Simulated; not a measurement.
Job for the program: R-PBE0/def2-TZVPPD on CH2O2 (SMILES O=CO) with ghost functions, monomers drawn apart or pushed together. Files ending in .json are basis or fitting sets from the Basis Set Exchange.

Input:
```yaml
crystal:
  periodic: [false, false, false]
  atoms:
    - {symbol: O, position_ang: [-0.97646565, 0.67496835, 2.68739915]}
    - {symbol: C, position_ang: [-0.32281355, -0.05980185, 3.39217177]}
    - {symbol: O, position_ang: [0.71619323, -0.78425935, 3.00656193]}
    - {symbol: H, position_ang: [-0.52970634, -0.20791617, 4.45939227]}
    - {symbol: H, position_ang: [0.87146411, -0.62470915, 2.03857504]}
basis:
  gaussian:
    orbitals: def2-TZVPPD.json
    ghost_atoms:
      - {symbol: O, position_ang: [0.68714879, 0.14477863, 0.20756427]}
      - {symbol: H, position_ang: [0.35833907, -0.31763342, -0.57005566]}
      - {symbol: H, position_ang: [-0.07470795, 0.59903684, 0.61143557]}
hamiltonian:
  xc: {name: PBE0}
scf: {lower_state_search: off}
```

The log:

```
WARN dft: RAYON_NUM_THREADS=1 ignored (pool sized by the plan → 1); use --threads N
Functional definition: PBE0
these checks for a lower state are left out or cut short: stability, starts, cluster_reference, orbital_swaps, neighbouring_geometries, increment
integrals: 0.11 GiB planned
946 factors; their error is unknown
mean field: 1.05 GiB planned
mean field evaluation 1: about -5155.9649 eV, gradient 5.3e1 eV
mean field evaluation 2: about -5149.2323 eV, gradient 8.1e1 eV
mean field evaluation 4: about -5160.3791 eV, gradient 4.6e0 eV
mean field evaluation 8: about -5160.4159 eV, gradient 4.4e-2 eV
mean field evaluation 16: about -5160.4273 eV, gradient 5.2e-6 eV
mean field -5160.42727689 eV, -189.6422045624 hartree, gradient 5.2e-6 eV, S^2 0.000000; 0 other end points of the search recorded, 0 dependent functions left out
reference -5160.42731385 eV, -189.6422059206 hartree; 12, 12 occupied and 213, 213 virtual orbitals, 946 factors
Total energy: -5160.42731385 eV, -189.6422059206 hartree
Checks for a lower state left out: stability, starts, cluster_reference, orbital_swaps, neighbouring_geometries, increment
```

The calculation finished and met its thresholds.

Cost: roughly 4 core-seconds.
